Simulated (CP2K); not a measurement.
# SiPH4F (SMILES FP[SiH3]), step by step

We compute a geometry optimisation (AM1), then a short trajectory (AM1) of SiPH4F. 

Program for the calculation: CP2K 2026.2.

4 further runs of the same task are left out: 4 set aside as unsound or not needed.

### 1 The molecule

SiPH4F: 7 atoms, total charge 0, spin state singlet. As SMILES, `FP[SiH3]`. Geometry: relaxed at GFN2-xTB. The run starts from this shape.

Bond lengths: F1–P2 1.645 Å, P2–Si3 2.261 Å, P2–H4 1.402 Å, Si3–H5 1.462 Å, Si3–H6 1.464 Å, Si3–H7 1.463 Å. Angles: F1–P2–Si3 97.0°, F1–P2–H4 93.3°, Si3–P2–H4 94.6°, P2–Si3–H5 105.2°, P2–Si3–H6 112.6°, P2–Si3–H7 107.2°, H5–Si3–H6 110.5°, H5–Si3–H7 111.3°, H6–Si3–H7 110.0°.

### 2 A geometry optimisation at AM1 (run 1)

Input file mol.inp:

```
&global
   project mol
   run_type GEO_OPT
   print_level LOW
&end global
&force_eval
   method QUICKSTEP
   &dft
      &qs
         method AM1
         eps_default 1.0E-10
         &se
            &coulomb
               cutoff [angstrom] 50
               rc_range [angstrom] 0
            &end coulomb
            &exchange
               cutoff [angstrom] 50
               rc_range [angstrom] 0
            &end exchange
         &end se
      &end qs
      &poisson
         periodic NONE
         poisson_solver ANALYTIC
      &end poisson
      &scf
         scf_guess ATOMIC
         eps_scf 1.0E-07
         max_scf 80
         &diagonalization
            algorithm STANDARD
         &end diagonalization
         &mixing
            method DIRECT_P_MIXING
            alpha 0.4
         &end mixing
      &end scf
      &print
         &moments
            periodic F
            reference COM
            max_moment 1
         &end moments
         &mulliken OFF
         &end mulliken
         &hirshfeld OFF
         &end hirshfeld
      &end print
   &end dft
   &subsys
      &cell
         abc 19.1 19.2 18.8
         periodic NONE
      &end cell
      &coord
         F      9.039890     8.002810    10.795340
         P      9.353220     8.272680     9.203670
         Si     9.791760    10.483790     9.380240
         H      7.999890     8.451010     8.884050
         H      9.822440    10.978680     8.004660
         H      8.778720    11.197190    10.159890
         H     11.100110    10.614590    10.020770
      &end coord
   &end subsys
&end force_eval
&motion
   &geo_opt
      optimizer BFGS
      max_iter 100
      max_force 4.5E-04
      rms_force 3.0E-04
   &end geo_opt
   &print
      &trajectory
         &each
            geo_opt 1
         &end each
      &end trajectory
      &forces ON
         &each
            geo_opt 1
         &end each
      &end forces
      &restart OFF
      &end restart
      &restart_history OFF
      &end restart_history
   &end print
&end motion
```

Command:

```
$ OMP_NUM_THREADS=1 cp2k.psmp -i mol.inp -o mol.out
```

The program printed:

```text
CP2K| version string:                                       CP2K version 2026.2
[...]
 GLOBAL| Method name                                                        CP2K
[...]
 GLOBAL| Run type                                                        GEO_OPT
[...]
                             - Atoms:                                          7
[...]
                             - Spherical basis functions:                     16
[...]
 Number of electrons:                                                         20
[...]
     1 P_Mix/Diag. 0.40E+00    0.0     0.93550821       -24.5595285936 -2.46E+01
[...]
  *** SCF run converged in    27 steps ***
[...]
 ENERGY| Total FORCE_EVAL ( QS ) energy [hartree]            -27.602493182273765
[...]
 OPT| Step number                                                              0
[...]
 OPT| Total energy [hartree]                                      -27.6024931823
[...]
 OPT| Step number                                                             14
[...]
 OPT| Total energy [hartree]                                      -27.6143138543
[...]
 OPT| Step number                                                             15
[...]
 OPT| Total energy [hartree]                                      -27.6143142583
[...]
 ***                    GEOMETRY OPTIMIZATION COMPLETED                      ***
[...]
    15 DIIS/Diag.  0.81E-07    0.0     0.00000007       -27.6143142583 -4.26E-14
  *** SCF run converged in    15 steps ***
  Core-core repulsion energy [eV]:                            869.57477465692079
  Core Hamiltonian energy [eV]:                             -1200.10680825035070
  Two-electron integral energy [eV]:                         -841.78334324792206
  Electronic energy [eV]:                                   -1620.99847987431190
  Total energy [eV]:                                         -751.42370521739110
  Atomic reference energy [eV]:                               749.14870186831342
  Heat of formation [kcal/mol]:                               -52.46282770575592
[...]
 SE_DIPOLE| Moment [Debye]          0.92898924      -1.28074241       0.53537560
 SE_DIPOLE| Derivative [a.u.]       0.00000000       0.00000000       0.00000000
 ENERGY| Total FORCE_EVAL ( QS ) energy [hartree]            -27.614314258271119
[...]
```

Wall time 0.62 s (1 thread of Arm Neoverse V1, shared host).

Step by step:

```
step  energy from the first frame kept (eV)  largest force (eV/Å)
   1                                 0.0000                2.0603
   2                                -0.0467                0.7423
   3                                -0.0544                0.2005
   4                                -0.0617                0.2708
   5                                -0.0653                0.2520
   6                                -0.0667                0.0885
   7                                -0.0672                0.0410
   8                                -0.0678                0.0888
   9                                -0.0683                0.0776
  10                                -0.0686                0.0364
  11                                -0.0687                0.0202
  12                                -0.0688                0.0310
  13                                -0.0689                0.0243
  14                                -0.0689                0.0082
  15                                -0.0689                0.0041
  16                                -0.0689                0.0041
```

After the run. Bond lengths: F1–P2 1.552 Å, P2–Si3 2.329 Å, P2–H4 1.368 Å, Si3–H5 1.465 Å, Si3–H6 1.467 Å, Si3–H7 1.466 Å. Angles: F1–P2–Si3 106.5°, F1–P2–H4 101.0°, Si3–P2–H4 95.3°, P2–Si3–H5 106.4°, P2–Si3–H6 112.4°, P2–Si3–H7 109.2°, H5–Si3–H6 109.5°, H5–Si3–H7 110.0°, H6–Si3–H7 109.3°.

### 3 Molecular dynamics at AM1 (NVE dynamics) (run 2)

Input file molecule.xyz:

```xyz
7

F      9.019704     7.816331    10.776133
P      9.287458     8.252680     9.311338
Si     9.802794    10.523221     9.382772
H      8.010676     8.426859     8.852306
H      9.830466    10.984769     7.992746
H      8.812074    11.298963    10.136788
H     11.122857    10.697923     9.996533
```

Input file cp2k_ase.py:

```python
import numpy as np
from ase.io import read
from ase.calculators.cp2k import CP2K
from ase import units
from ase.md.verlet import VelocityVerlet
from ase.md.velocitydistribution import MaxwellBoltzmannDistribution, Stationary, ZeroRotation

atoms = read("molecule.xyz")
atoms.set_cell([19.1, 19.5, 18.8])
atoms.center()
template = """
&FORCE_EVAL
 METHOD Quickstep
 &DFT
  CHARGE 0
  MULTIPLICITY 1
  &QS
   METHOD AM1
   EPS_DEFAULT 1.0E-10
   &SE
    &COULOMB
     CUTOFF [angstrom] 50
     RC_RANGE [angstrom] 0
    &END COULOMB
    &EXCHANGE
     CUTOFF [angstrom] 50
     RC_RANGE [angstrom] 0
    &END EXCHANGE
   &END SE
  &END QS
  &POISSON
   PERIODIC NONE
   POISSON_SOLVER ANALYTIC
  &END POISSON
  &SCF
   SCF_GUESS ATOMIC
   EPS_SCF 1.0E-07
   MAX_SCF 80
   &DIAGONALIZATION
    ALGORITHM STANDARD
   &END DIAGONALIZATION
   &MIXING
    METHOD DIRECT_P_MIXING
    ALPHA 0.4
   &END MIXING
  &END SCF
  &PRINT
   &MOMENTS
    PERIODIC F
    REFERENCE COM
    MAX_MOMENT 1
   &END MOMENTS
   &MULLIKEN OFF
   &END MULLIKEN
   &HIRSHFELD OFF
   &END HIRSHFELD
  &END PRINT
 &END DFT
 &SUBSYS
 &END SUBSYS
&END FORCE_EVAL
"""
calc = CP2K(command="cp2k.psmp -s", label="job", inp=template, basis_set=None, basis_set_file=None, potential_file=None, pseudo_potential=None, xc=None, cutoff=None, max_scf=None, charge=None, uks=False,
            force_eval_method=None, print_level="LOW", poisson_solver=None, stress_tensor=False)
atoms.calc = calc
MaxwellBoltzmannDistribution(atoms, temperature_K=100, rng=np.random.default_rng(6620))
Stationary(atoms)
ZeroRotation(atoms)
dyn = VelocityVerlet(atoms, timestep=0.5 * units.fs, trajectory="md.traj")
def report():
    print(f"{dyn.nsteps:4d} {atoms.get_potential_energy():16.6f} {atoms.get_kinetic_energy():10.6f} {atoms.get_temperature():8.1f}")
dyn.attach(report)
print("step   Epot/eV   Ekin/eV   T/K")
dyn.run(50)
```

Command:

```
$ OMP_NUM_THREADS=1 python cp2k_ase.py
```

The program printed:

```text
cp2k_ase.py:66: DeprecationWarning: Use thermalize_momenta
  MaxwellBoltzmannDistribution(atoms, temperature_K=100, rng=np.random.default_rng(6620))
step   Epot/eV   Ekin/eV   T/K
   0      -751.423705   0.079750     88.1
   1      -751.422155   0.078217     86.4
   2      -751.417835   0.073941     81.7
   3      -751.411438   0.067608     74.7
   4      -751.403966   0.060208     66.5
   5      -751.396553   0.052862     58.4
   6      -751.390271   0.046633     51.5
   7      -751.385948   0.042338     46.8
   8      -751.384034   0.040424     44.7
   9      -751.384535   0.040899     45.2
  10      -751.387030   0.043345     47.9
  11      -751.390758   0.047013     52.0
  12      -751.394769   0.050962     56.3
  13      -751.398087   0.054229     59.9
  14      -751.399892   0.056000     61.9
  15      -751.399651   0.055749     61.6
  16      -751.397216   0.053331     58.9
  17      -751.392852   0.049006     54.2
  18      -751.387196   0.043407     48.0
  19      -751.381158   0.037434     41.4
  20      -751.375764   0.032100     35.5
  21      -751.371972   0.028353     31.3
  22      -751.370491   0.026892     29.7
  23      -751.371639   0.028031     31.0
  24      -751.375268   0.031622     34.9
  25      -751.380785   0.037080     41.0
  26      -751.387254   0.043479     48.1
  27      -751.393569   0.049727     55.0
  28      -751.398666   0.054771     60.5
  29      -751.401708   0.057785     63.9
  30      -751.402235   0.058311     64.4
  31      -751.400229   0.056331     62.3
  32      -751.396098   0.052248     57.7
  33      -751.390585   0.046794     51.7
  34      -751.384622   0.040891     45.2
  35      -751.379162   0.035483     39.2
  36      -751.375016   0.031371     34.7
  37      -751.372728   0.029096     32.2
  38      -751.372500   0.028858     31.9
  39      -751.374177   0.030506     33.7
  40      -751.377299   0.033584     37.1
  41      -751.381182   0.037418     41.4
  42      -751.385044   0.041233     45.6
  43      -751.388132   0.044282     48.9
  44      -751.389837   0.045964     50.8
  45      -751.389795   0.045917     50.7
  46      -751.387938   0.044075     48.7
  47      -751.384515   0.040685     45.0
  48      -751.380055   0.036270     40.1
  49      -751.375283   0.031549     34.9
  50      -751.371003   0.027316     30.2
```

job.out:

```text
CP2K| version string:                                       CP2K version 2026.2
 CP2K| Input file name                                                   job.inp

 GLOBAL| Basis set file name                                           BASIS_SET
 GLOBAL| Potential file name                                           POTENTIAL
 GLOBAL| Coordinate file name                                      __STD_INPUT__
 GLOBAL| Method name                                                        CP2K
 GLOBAL| Project name                                                        job
 GLOBAL| Run type                                                   ENERGY_FORCE
 GLOBAL| FFT library                                                       FFTW3
 GLOBAL| Diagonalization library                                       ScaLAPACK
 GLOBAL| Global print level                                                  LOW
 GLOBAL| Total number of message passing processes                             1
 GLOBAL| Number of threads for this process                                    1
 GLOBAL| CPU model name                                                  UNKNOWN

 GENERATE|  Preliminary Number of Bonds generated:                             0
 GENERATE|  Achieved consistency in connectivity generation.

[... 9 lines left out ...]
 *** WARNING in qs_kind_types.F:2264 :: Information provided in the input ***
[... 97 lines left out ...]
 SE_DIPOLE| Derivative [a.u.]       0.00000000       0.00000000       0.00000000
[... 42 lines left out ...]
 SE_DIPOLE| Derivative [a.u.]       0.00000000       0.00000000       0.00000000
[... 43 lines left out ...]
 SE_DIPOLE| Derivative [a.u.]       0.00000000       0.00000000       0.00000000
[... 43 lines left out ...]
 SE_DIPOLE| Derivative [a.u.]       0.00000000       0.00000000       0.00000000
[... 43 lines left out ...]
 SE_DIPOLE| Derivative [a.u.]       0.00000000       0.00000000       0.00000000
[... 43 lines left out ...]
 SE_DIPOLE| Derivative [a.u.]       0.00000000       0.00000000       0.00000000
[... 43 lines left out ...]
 SE_DIPOLE| Derivative [a.u.]       0.00000000       0.00000000       0.00000000
[... 43 lines left out ...]
 SE_DIPOLE| Derivative [a.u.]       0.00000000       0.00000000       0.00000000
[... 43 lines left out ...]
 SE_DIPOLE| Derivative [a.u.]       0.00000000       0.00000000       0.00000000
[... 1 line left out ...]
 ENERGY| Total FORCE_EVAL ( QS ) energy [hartree]            -27.612856381508369

 Extrapolation method: ASPC

 Number of electrons:                                                         20
 Number of occupied orbitals:                                                 10
 Number of molecular orbitals:                                                10

 Number of orbital functions:                                                 16
 Number of independent orbital functions:                                     16

 SCF WAVEFUNCTION OPTIMIZATION

  Step     Update method      Time    Convergence         Total energy    Change
  ------------------------------------------------------------------------------
     1 P_Mix/Diag. 0.40E+00    0.0     0.00008328       -27.6128747708 -2.76E+01
     2 P_Mix/Diag. 0.40E+00    0.0     0.00006452       -27.6128747771 -6.29E-09
     3 DIIS/Diag.  0.55E-05    0.0     0.00008526       -27.6128747819 -4.85E-09
     4 DIIS/Diag.  0.20E-05    0.0     0.00000351       -27.6128747929 -1.10E-08
     5 DIIS/Diag.  0.15E-05    0.0     0.00000905       -27.6128747930 -3.28E-11
     6 DIIS/Diag.  0.16E-05    0.0     0.00001062       -27.6128747930 -6.75E-12
     7 DIIS/Diag.  0.16E-05    0.0     0.00000599       -27.6128747930  7.14E-12
     8 DIIS/Diag.  0.25E-06    0.0     0.00000088       -27.6128747930 -2.84E-11
     9 DIIS/Diag.  0.17E-06    0.0     0.00000066       -27.6128747930 -5.90E-13
    10 DIIS/Diag.  0.22E-06    0.0     0.00000074       -27.6128747930  4.05E-13
    11 DIIS/Diag.  0.16E-06    0.0     0.00000009       -27.61287479
```

Run time: 2 s. Hardware: 1 thread of Arm Neoverse V1, shared host.

The path in brief:

```
step  potential energy change (eV)  largest force (eV/Å)  temperature (K)
   0                        0.0000                0.0041               88
   3                        0.0123                0.5495               75
   6                        0.0334                0.8689               52
   9                        0.0392                0.9611               45
  12                        0.0289                0.9806               56
  15                        0.0241                1.0269               62
  18                        0.0365                0.9696               48
  21                        0.0517                1.2274               31
  24                        0.0484                1.2536               35
  27                        0.0301                0.8686               55
  30                        0.0215                0.6016               64
  33                        0.0331                0.7983               52
  36                        0.0487                0.9113               35
  39                        0.0495                0.9758               34
  42                        0.0387                1.0518               46
  45                        0.0339                1.0973               51
  48                        0.0437                1.0254               40
  50                        0.0527                0.8979               30
```

### 4 Results

| quantity | value |
| --- | --- |
| run 1, AM1: total energy at the end | -27.61431 Eh |
| run 1, AM1: dipole moment | 1.67 D |
| run 1, AM1: heat of formation | -52.5 kcal/mol |
| run 2, AM1: potential energy of the last frame | -27.61238 Eh |

**Reading.** The optimisation (run 1, AM1) took 15 steps. 
